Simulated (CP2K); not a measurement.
# AM1 run of C3H9P (SMILES CP(C)C)

Aim: the vertical singlet–triplet gap of C3H9P at AM1, from 2 runs. 

Program for the calculation: CP2K 2026.2.

3 further runs of the same task are left out: 2 that didn't finish, 1 set aside as unsound or not needed.

**1. The system as given**

C3H9P: 13 atoms, total charge 0, spin state singlet. As SMILES, `CP(C)C`. The coordinates come from a GFN2-xTB relaxation.

Bond lengths: C1–P2 1.854 Å, P2–C3 1.854 Å, P2–C4 1.853 Å, C1–H5 1.088 Å, C1–H6 1.088 Å, C1–H7 1.090 Å, C3–H8 1.090 Å, C3–H9 1.088 Å, C3–H10 1.088 Å, C4–H11 1.088 Å, C4–H12 1.088 Å, C4–H13 1.090 Å. Some angles: C1–P2–C3 97.9°, C1–P2–C4 97.9°, C3–P2–C4 97.9°, P2–C1–H5 109.1°, P2–C1–H6 109.0°, P2–C1–H7 111.4°, P2–C3–H8 111.4°, P2–C3–H9 109.1°, P2–C3–H10 109.1°, P2–C4–H11 109.1°.

**2. A single-point energy at AM1**

Contents of molecule.xyz:

```xyz
13

C     -0.509560     1.418050    -0.580630
P      0.670130    -0.007830    -0.684720
C      1.185620    -0.042190     1.095420
C     -0.577180    -1.377100    -0.616120
H     -1.035580     1.515010    -1.528390
H      0.053620     2.332610    -0.405360
H     -1.232410     1.277360     0.222340
H      0.322970     0.002540     1.759770
H      1.743620    -0.956940     1.286070
H      1.839240     0.804980     1.292380
H     -0.056590    -2.328740    -0.528620
H     -1.149500    -1.382750    -1.540920
H     -1.254380    -1.255000     0.228780
```

Contents of calc.inp:

```
&GLOBAL
   PROJECT calc
   RUN_TYPE ENERGY
   PRINT_LEVEL MEDIUM
&END GLOBAL

&FORCE_EVAL
   METHOD Quickstep
   &DFT
      # Quickstep
      &QS
         METHOD AM1
         EPS_DEFAULT 1.0E-10
         &SE
            &COULOMB
               CUTOFF [angstrom] 50
               RC_RANGE [angstrom] 0
            &END COULOMB
            &EXCHANGE
               CUTOFF [angstrom] 50
               RC_RANGE [angstrom] 0
            &END EXCHANGE
         &END SE
      &END QS
      &POISSON
         PERIODIC NONE
         POISSON_SOLVER ANALYTIC
      &END POISSON
      # self-consistent field
      &SCF
         SCF_GUESS ATOMIC
         EPS_SCF 1.0E-06
         MAX_SCF 100
         ADDED_MOS 8
         &DIAGONALIZATION
            ALGORITHM STANDARD
         &END DIAGONALIZATION
         &MIXING
            METHOD DIRECT_P_MIXING
            ALPHA 0.4
         &END MIXING
      &END SCF
      # extra output
      &PRINT
         &MOMENTS
            PERIODIC F
            REFERENCE COM
            MAX_MOMENT 1
         &END MOMENTS
         &MO ON
            ENERGIES T
            OCCUPATION_NUMBERS T
            NDIGITS 6
            &EACH
               QS_SCF 0
            &END EACH
            ADD_LAST NUMERIC
         &END MO
         &HIRSHFELD OFF
         &END HIRSHFELD
      &END PRINT
   &END DFT
   &SUBSYS
      # vacuum box
      &CELL
         ABC 15.1 16.7 15.3
         PERIODIC NONE
      &END CELL
      &TOPOLOGY
         COORD_FILE_NAME molecule.xyz
         COORD_FILE_FORMAT XYZ
         &CENTER_COORDINATES
         &END CENTER_COORDINATES
      &END TOPOLOGY
   &END SUBSYS
&END FORCE_EVAL
```

On the command line:

```console
$ OMP_NUM_THREADS=1 cp2k.psmp -i calc.inp -o calc.out
```

Log:

```text
CP2K| version string:                                       CP2K version 2026.2
[...]
 GLOBAL| Method name                                                        CP2K
[...]
 GLOBAL| Run type                                                         ENERGY
[...]
                             - Atoms:                                         13
[...]
                             - Spherical basis functions:                     25
[...]
 Number of electrons:                                                         26
[...]
     1 P_Mix/Diag. 0.40E+00    0.0     0.79218511       -16.1200139961 -1.61E+01
[...]
    17 DIIS/Diag.  0.84E-07    0.0     0.00000021       -23.3605230934 -1.92E-12
  *** SCF run converged in    17 steps ***
  Core-core repulsion energy [eV]:                           1703.15839559978008
  Core Hamiltonian energy [eV]:                              -952.52502460121559
  Two-electron integral energy [eV]:                        -2772.61106396661626
  Electronic energy [eV]:                                   -2338.83055658452395
  Total energy [eV]:                                         -635.67216098474375
  Atomic reference energy [eV]:                               635.29476657740008
  Heat of formation [kcal/mol]:                                -8.70292247157106
[...]
 SE_DIPOLE| Moment [Debye]          1.24046500      -0.01417899      -1.26732078
 SE_DIPOLE| Derivative [a.u.]       0.00000000       0.00000000       0.00000000
 ENERGY| Total FORCE_EVAL ( QS ) energy [hartree]            -23.360523093410599
[...]
```

It took 1 s on 1 thread of Intel Xeon 6975P-C (Granite Rapids), shared host; peak memory 0.19 GiB.

**3. The triplet**

molecule.xyz is that of step 2.

Contents of calc.inp:

```
&GLOBAL
  PROJECT calc
  RUN_TYPE ENERGY
  PRINT_LEVEL MEDIUM
&END
&FORCE_EVAL
  METHOD QUICKSTEP
  &DFT
    MULTIPLICITY 3
    SPIN_POLARIZED T
    &QS
      METHOD AM1
      EPS_DEFAULT 1.0E-10
      &SE
        &COULOMB
          CUTOFF [angstrom] 50
          RC_RANGE [angstrom] 0
        &END
        &EXCHANGE
          CUTOFF [angstrom] 50
          RC_RANGE [angstrom] 0
        &END
      &END
    &END
    &POISSON
      PERIODIC NONE
      POISSON_SOLVER ANALYTIC
    &END
    &SCF
      SCF_GUESS ATOMIC
      EPS_SCF 1.0E-06
      MAX_SCF 40
      &OT
        MINIMIZER DIIS
        PRECONDITIONER FULL_ALL
      &END
      &OUTER_SCF
        EPS_SCF 1.0E-06
        MAX_SCF 8
      &END
    &END
    &PRINT
      &MOMENTS
        PERIODIC F
        REFERENCE COM
        MAX_MOMENT 1
      &END
      &MO_CUBES
        NLUMO 1
        NHOMO -1
        WRITE_CUBE F
      &END
      &HIRSHFELD OFF
      &END
    &END
  &END
  &SUBSYS
    &CELL
      ABC 15.1 16.7 15.3
      PERIODIC NONE
    &END
    &TOPOLOGY
      COORD_FILE_NAME molecule.xyz
      COORD_FILE_FORMAT XYZ
      &CENTER_COORDINATES
      &END
    &END
  &END
&END
```

On the command line:

```console
$ OMP_NUM_THREADS=1 cp2k.psmp calc.inp > calc.out
```

Log:

```text
CP2K| version string:                                       CP2K version 2026.2
[...]
 GLOBAL| Method name                                                        CP2K
[...]
 GLOBAL| Run type                                                         ENERGY
[...]
                             - Atoms:                                         13
[...]
                             - Spherical basis functions:                     25
[...]
 Number of electrons:                                                         14
[...]
     1 OT DIIS     0.15E+00    0.0     0.18232405       -17.7008505974 -1.77E+01
[...]
    23 OT DIIS     0.15E+00    0.0     0.00000092       -23.2135109015 -2.61E-10
  *** SCF run converged in    23 steps ***
  Core-core repulsion energy [eV]:                           1703.15839559978008
  Core Hamiltonian energy [eV]:                              -947.93875108443638
  Two-electron integral energy [eV]:                        -2773.78280063055763
  Electronic energy [eV]:                                   -2334.83015139971531
  Total energy [eV]:                                         -631.67175579993523
  Atomic reference energy [eV]:                               635.29476657740008
  Heat of formation [kcal/mol]:                                83.54861994875544
[...]
 SE_DIPOLE| Moment [Debye]         -0.85484858       1.54582559      -0.32735332
 SE_DIPOLE| Derivative [a.u.]       0.00000000       0.00000000       0.00000000
 *** WARNING in qs_scf_post_se.F:140 :: Printing of MO cube files not ***
 *** implemented for Semi-Empirical method.                           ***
 ENERGY| Total FORCE_EVAL ( QS ) energy [hartree]            -23.213510901531770
[...]
```

Run time: 2.5 s. Hardware: 1 thread of Intel Xeon 6975P-C (Granite Rapids), shared host; peak memory 0.19 GiB.

**4. Outcome**

Level: AM1.

| quantity | value |
| --- | --- |
| singlet: total energy | -23.36052 Eh |
| singlet: dipole moment | 1.77 D |
| singlet: HOMO energy | -9.44 eV |
| singlet: LUMO energy | 1.56 eV |
| singlet: HOMO–LUMO gap | 10.99 eV |
| singlet: heat of formation | -8.7 kcal/mol |
| triplet: total energy | -23.21351 Eh |
| triplet: dipole moment | 1.80 D |
| triplet: heat of formation | 83.5 kcal/mol |
| vertical energy of the triplet above the singlet | 4.000 eV |

**Reading.** At this shape the triplet lies 4.00 eV (92 kcal/mol) above the singlet.
